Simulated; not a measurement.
Structure relaxation of SbRh₃

These are results of an electronic-structure code, DFT PBE, scalar-relativistic, plane waves, PAW, not measurements. Cutoff 420 eV, Γ-centred k mesh, Gaussian smearing, no spin polarisation in the final step.

SbRh₃ was placed on the Li3N structure type (P6/mmm, No. 191), with Sb in place of N, Rh in place of Li, at a guessed volume.

```
CELL_PARAMETERS angstrom
4.08066 0.00000 0.00000
-2.04033 3.53395 0.00000
0.00000 0.00000 4.30671
ATOMIC_POSITIONS crystal
Sb 0.00000 0.00000 0.00000
Rh 0.00000 0.00000 0.50000
Rh 0.33333 0.66667 0.00000
Rh 0.66667 0.33333 0.00000
```

Cell and atoms relax at zero pressure; the relaxation can't lower the symmetry of the start. After a coarse first stage the cell is made exact in the group found at 0.06 Å.

The zero of energy is the elements' standard structures at the same level; no fitted shifts are applied.

Question: Describe the relaxed structure.

Answer: It keeps P6/mmm (No. 191). The result has the Li3N structure. Conventional cell: a = 4.587 Å, c = 4.958 Å. Around Sb lie 2 Rh at 2.48 Å and 6 Rh at 2.65 Å; around Rh on Wyckoff site b (1 atom of the primitive cell) lie 2 Sb at 2.48 Å; Rh on Wyckoff site c (2 atoms of the primitive cell) has 3 Sb at 2.65 Å and 3 Rh at 2.65 Å.

```xyz
4
Lattice="4.5866 0.0000 0.0000 -2.2933 3.9721 0.0000 0.0000 0.0000 4.9584" Properties=species:S:1:pos:R:3 pbc="T T T"
Sb    0.0000    0.0000    0.0000
Rh    0.0000    0.0000    2.4792
Rh    0.0000    2.6481    0.0000
Rh    2.2933    1.3240    0.0000
```

Question: What are its volume, energy, density and gap?

Answer: The volume per atom is 22.58 Å³. The density is 7.91 g/cm³. The energy over the elements is 0.89 eV/atom and the gap on the 12×12×10 mesh is 0 eV (a metal).

The final run used a 12×12×10 mesh on its 4-atom cell and 0.10 eV smearing. For metals, differences of a few meV/atom aren't resolved. Spin–orbit coupling is left out. Symmetry constrained the relaxation, so the result can be a saddle point. The steps took about 2.5 core-minutes in all.